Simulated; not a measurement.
# B20 (FeSi-type) RuSi: Voigt–Reuss–Hill shear modulus by level of theory

No measured value is used here.

| level (code) | value (GPa) | cell (Å³/atom) |
|---|---|---|
| LDA | 113 | 12.68 |
| PBE | 101 | 13.28 |
| PBEsol | 111 | 12.89 |
| r²SCAN | 114 | 13.02 |

Each level is taken at its own relaxed cell. Cutoffs differ between the levels. The program's density-functional and Hartree–Fock values are scalar-relativistic unless marked +SOC, with PAW data made under PBE.

The program is a first-principles code.
